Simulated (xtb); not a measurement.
# C4H10N (SMILES [CH2]NC(C)C): GFN2-xTB, part 2 of 2

xtb 6.7.1. Earlier steps stand in the parts before.

## 3. The quartet

The input, .CHRG:

```
0
```

The input, .UHF:

```
3
```

The input, coord:

```
$coord
     -2.411970836427     -0.497432607785      3.325974671125  c
     -2.013257521393     -0.328717859379      0.738221510585  n
      0.354021292187      0.682512384431     -0.182320776504  c
      2.549032672246     -1.176637971498      0.178560221516  c
      0.052647769832      1.392180133273     -2.962750412711  c
     -4.109965348449     -1.444072012655      3.905874926989  h
     -1.756500432840      1.074479377201      4.432787262318  h
     -2.582726489049     -1.882979802361     -0.221853847031  h
      0.739582113395      2.390541342174      0.924454020167  h
      2.677666329550     -1.723297944830      2.155780665712  h
      4.323523297793     -0.313581153120     -0.390738670789  h
      2.247111129315     -2.867905058516     -0.953196754522  h
      1.765249864797      2.283280487340     -3.661552236336  h
     -1.515994988959      2.697527351120     -3.196660712417  h
     -0.318399954738     -0.285915562656     -4.092579868102  h
$end
```

Run with:

```console
$ xtb coord --grad --json --gfn2 --parallel 1 | tee xtb.out
```

Log:

```text
* xtb version 6.7.1
   ID    Z sym.   atoms
    1    6 c      1, 3-5
    2    7 n      2
    3    1 h      6-15

           -------------------------------------------------
          |                Calculation Setup                |
           -------------------------------------------------

          program call               : xtb coord --grad --json --gfn2 --parallel 1
          coordinate file            : coord
          omp threads                :                     1

           -------------------------------------------------
          |                 G F N 2 - x T B                 |
           -------------------------------------------------

      * Hamiltonian:
        H0-scaling (s, p, d)           1.850000    2.230000    2.230000
        zeta-weighting                 0.500000
      * Dispersion:
        s8                             2.700000
        a1                             0.520000
        a2                             5.000000
        s9                             5.000000
      * Repulsion:
        kExp                           1.500000    1.000000
        rExp                           1.000000
      * Coulomb:
        alpha                          2.000000
        third order                    shell-resolved
        anisotropic                    true
        a3                             3.000000
        a5                             4.000000
        cn-shift                       1.200000
        cn-exp                         4.000000
        max-rad                        5.000000

          ...................................................
          :                      SETUP                      :
          :.................................................:
          :  # basis functions                  30          :
          :  # atomic orbitals                  30          :
          :  # shells                           20          :
          :  # electrons                        31          :
          :  max. iterations                   250          :
          :  Hamiltonian                  GFN2-xTB          :
          :  restarted?                      false          :
          :  GBSA solvation                  false          :
          :  PC potential                    false          :
          :  electronic temp.          300.0000000     K    :
          :  accuracy                    1.0000000          :
          :  -> integral cutoff          0.2500000E+02      :
          :  -> integral neglect         0.1000000E-07      :
          :  -> SCF convergence          0.1000000E-05 Eh   :
          :  -> wf. convergence          0.1000000E-03 e    :
          :  Broyden damping             0.4000000          :
          :  net charge                          0          :
          :  unpaired electrons                  3          :
          ...................................................

 iter      E             dE          RMSdq      gap      omega  full diag
   1    -16.2229548 -0.162230E+02  0.328E+00    1.22       0.0  T
   2    -16.2655639 -0.426091E-01  0.180E+00    1.57       1.0  T
   3    -16.2647958  0.768161E-03  0.138E+00    1.08       1.0  T
   4    -16.2793050 -0.145093E-01  0.579E-01    1.39       1.0  T
   5    -16.2822303 -0.292526E-02  0.127E-01    1.30       1.0  T
   6    -16.2822868 -0.565031E-04  0.585E-02    1.31       1.0  T
   7    -16.2822899 -0.312258E-05  0.151E-02    1.31       1.7  T
   8    -16.2822920 -0.203473E-05  0.550E-03    1.31       4.7  T
   9    -16.2822920 -0.155708E-07  0.108E-03    1.31      23.9  T
  10    -16.2822920 -0.536436E-08  0.481E-04    1.31      53.7  T
  11    -16.2822920 -0.103602E-08  0.202E-04    1.31     127.7  T

   *** convergence criteria satisfied after 11 iterations ***

         #    Occupation            Energy/Eh            Energy/eV
      -------------------------------------------------------------
         1        2.0000           -0.6388961             -17.3852
       ...           ...                  ...                  ...
        11        2.0000           -0.4603873             -12.5278
        12        2.0000           -0.4547082             -12.3732
        13        2.0000           -0.4381646             -11.9231
        14        1.9997           -0.4357238             -11.8566
        15        1.0003           -0.4204622             -11.4414
        16        1.0000           -0.2667459              -7.2585
        17        1.0000            0.0434441               1.1822 (HOMO)
        18                          0.0916650               2.4943 (LUMO)
        19                          0.1129502               3.0735
        20                          0.1228750               3.3436
        21                          0.1515905               4.1250
        22                          0.1740946               4.7374
       ...                                ...                  ...
        30                          0.3612625               9.8305
      -------------------------------------------------------------
                  HL-Gap            0.0482209 Eh            1.3122 eV
             Fermi-level           -0.1802517 Eh           -4.9049 eV

 SCC (total)                   0 d,  0 h,  0 min,  0.005 sec
 SCC setup                      ...        0 min,  0.000 sec (  1.304%)
 Dispersion                     ...        0 min,  0.000 sec (  1.125%)
 classical contributions        ...        0 min,  0.000 sec (  0.376%)
 integral evaluation            ...        0 min,  0.001 sec ( 14.059%)
 iterations                     ...        0 min,  0.002 sec ( 47.794%)
 molecular gradient             ...        0 min,  0.002 sec ( 33.533%)
 printout                       ...        0 min,  0.000 sec (  1.677%)

         :::::::::::::::::::::::::::::::::::::::::::::::::::::
         ::                     SUMMARY                     ::
         :::::::::::::::::::::::::::::::::::::::::::::::::::::
         :: total energy             -16.050376221710 Eh    ::
         :: gradient norm              0.393314203253 Eh/a0 ::
         :: HOMO-LUMO gap              1.312157327321 eV    ::
         ::.................................................::
         :: SCC energy               -16.282276239328 Eh    ::
         :: -> isotropic ES            0.007319876325 Eh    ::
         :: -> anisotropic ES          0.002586353492 Eh    ::
         :: -> anisotropic XC          0.011421808202 Eh    ::
         :: -> dispersion             -0.007795176185 Eh    ::
         :: repulsion energy           0.231900017618 Eh    ::
         :: add. restraining           0.000000000000 Eh    ::
         :: total charge               0.000000000000 e     ::
         :::::::::::::::::::::::::::::::::::::::::::::::::::::

           -------------------------------------------------
          |                Property Printout                |
           -------------------------------------------------

    * Orbital Energies and Occupations

         #    Occupation            Energy/Eh            Energy/eV
      -------------------------------------------------------------
         1        2.0000           -0.6388961             -17.3852
       ...           ...                  ...                  ...
         5        2.0000           -0.5609822             -15.2651
         6        2.0000           -0.5211460             -14.1811
         7        2.0000           -0.5122710             -13.9396
         8        2.0000           -0.5014997             -13.6465
         9        2.0000           -0.4901719             -13.3383
        10        2.0000           -0.4741571             -12.9025
        11        2.0000           -0.4603873             -12.5278
        12        2.0000           -0.4547082             -12.3732
        13        2.0000           -0.4381646             -11.9231
        14        1.9997           -0.4357238             -11.8566
        15        1.0003           -0.4204622             -11.4414
        16        1.0000           -0.2667459              -7.2585
        17        1.0000            0.0434441               1.1822 (HOMO)
        18                          0.0916650               2.4943 (LUMO)
        19                          0.1129502               3.0735
        20                          0.1228750               3.3436
        21                          0.1515905               4.1250
        22                          0.1740946               4.7374
        23                          0.1887162               5.1352
        24                          0.1947658               5.2998
        25                          0.2210720               6.0157
        26                          0.2453542               6.6764
        27                          0.2486734               6.7667
        28                          0.2600802               7.0771
       ...                                ...                  ...
        30                          0.3612625               9.8305
      -------------------------------------------------------------
                  HL-Gap            0.0482209 Eh            1.3122 eV
             Fermi-level           -0.1802517 Eh           -4.9049 eV

     #   Z          covCN         q      C6AA      α(0)
     1   6 c        2.771    -0.084    30.077     8.982
     2   7 n        2.683    -0.193    25.195     7.455
     3   6 c        3.789    -0.003    20.643     6.471
     4   6 c        3.753    -0.074    21.966     6.683
     5   6 c        3.757    -0.103    22.525     6.767
     6   1 h        0.926     0.011     2.877     2.652
     7   1 h        0.926     0.021     2.713     2.576
     8   1 h        0.860     0.108     1.722     2.055
     9   1 h        0.924     0.060     2.199     2.319
    10   1 h        0.925     0.058     2.225     2.333
    11   1 h        0.925     0.032     2.555     2.500
    12   1 h        0.925     0.055     2.256     2.349
    13   1 h        0.925     0.009     2.913     2.669
    14   1 h        0.925     0.054     2.268     2.355
    15   1 h        0.925     0.048     2.341     2.393

 Mol. C6AA /au·bohr⁶  :       1591.144437
 Mol. C8AA /au·bohr⁸  :      33031.732469
 Mol. α(0) /au        :         60.558550

Wiberg/Mayer (AO) data.
largest (>0.10) Wiberg bond orders for each atom

 ---------------------------------------------------------------------------
     #   Z sym  total        # sym  WBO       # sym  WBO       # sym  WBO
 ---------------------------------------------------------------------------
     1   6 c    3.112 --     7 h    0.978     6 h    0.962     2 n    0.958
                             3 c    0.105
     2   7 n    3.011 --     1 c    0.958     3 c    0.870     8 h    0.855
                             4 c    0.134
     3   6 c    3.845 --     5 c    1.000     9 h    0.904     2 n    0.870
                             4 c    0.851     1 c    0.105
     4   6 c    3.946 --    10 h    0.982    12 h    0.977    11 h    0.932
                             3 c    0.851     2 n    0.134
     5   6 c    3.988 --     3 c    1.000    15 h    0.972    14 h    0.958
                            13 h    0.924
     6   1 h    0.998 --     1 c    0.962
     7   1 h    0.999 --     1 c    0.978
     8   1 h    0.979 --     2 n    0.855
     9   1 h    0.994 --     3 c    0.904
    10   1 h    0.997 --     4 c    0.982
    11   1 h    0.997 --     4 c    0.932
    12   1 h    0.997 --     4 c    0.977
    13   1 h    0.996 --     5 c    0.924
    14   1 h    0.997 --     5 c    0.958
    15   1 h    0.997 --     5 c    0.972
 ---------------------------------------------------------------------------

Topologies differ in total number of bonds
Writing topology from bond orders to xtbtopo.mol

molecular dipole:
                 x           y           z       tot (Debye)
 q only:        0.415      -0.123      -0.303
   full:        0.333      -0.053      -0.314       1.172
molecular quadrupole (traceless):
                xx          xy          yy          xz          yz          zz
 q only:       -0.295      -0.310       0.898       1.705       0.455      -0.603
  q+dip:       -0.136       0.138       1.910       2.219       1.947      -1.774
   full:       -0.018      -0.242       1.543       1.831       1.400      -1.525

           -------------------------------------------------
          | TOTAL ENERGY              -16.050376221710 Eh   |
          | GRADIENT NORM               0.393314203253 Eh/α |
          | HOMO-LUMO GAP               1.312157327321 eV   |
           -------------------------------------------------

------------------------------------------------------------------------
------------------------------------------------------------------------
 total:
 * wall-time:     0 d,  0 h,  0 min,  0.013 sec
 *  cpu-time:     0 d,  0 h,  0 min,  0.013 sec
 * ratio c/w:     1.000 speedup
 SCF:
 * wall-time:     0 d,  0 h,  0 min,  0.005 sec
 *  cpu-time:     0 d,  0 h,  0 min,  0.005 sec
 * ratio c/w:     1.000 speedup
```

Standard error:

```text
normal termination of xtb
```

Run time: 0.034 s. Hardware: 1 thread of Intel Xeon Platinum 8488C (Sapphire Rapids), shared host.

## 4. Outcome

This closing draws on all 2 parts.

Level: GFN2-xTB.

| quantity | value |
| --- | --- |
| doublet: total energy | -16.50841 Eh |
| doublet: dipole moment | 1.57 D |
| doublet: HOMO energy (partly filled) | -6.87 eV |
| doublet: LUMO energy | 1.14 eV |
| doublet: dispersion energy | -20.50 kJ/mol |
| doublet: largest force on an atom | 0.009 eV/Å |
| doublet: mean polarisability (D4 model) | 60.6 bohr³ |
| quartet: total energy | -16.05038 Eh |
| quartet: dipole moment | 1.17 D |
| quartet: dispersion energy | -20.47 kJ/mol |
| quartet: largest force on an atom | 15.574 eV/Å |
| quartet: mean polarisability (D4 model) | 60.6 bohr³ |
| vertical energy of the quartet above the doublet | 12.464 eV |

In words: The method runs without spin polarisation, so open shells lack the exchange term that lowers high spin: such gaps come out too high and can have the wrong sign. At this shape the quartet lies 12.46 eV (1203 kJ/mol) above the doublet. Mulliken charges (doublet) run from -0.16 on N2 to +0.15 on H8. Mulliken charges (quartet) run from -0.19 on N2 to +0.11 on H8.
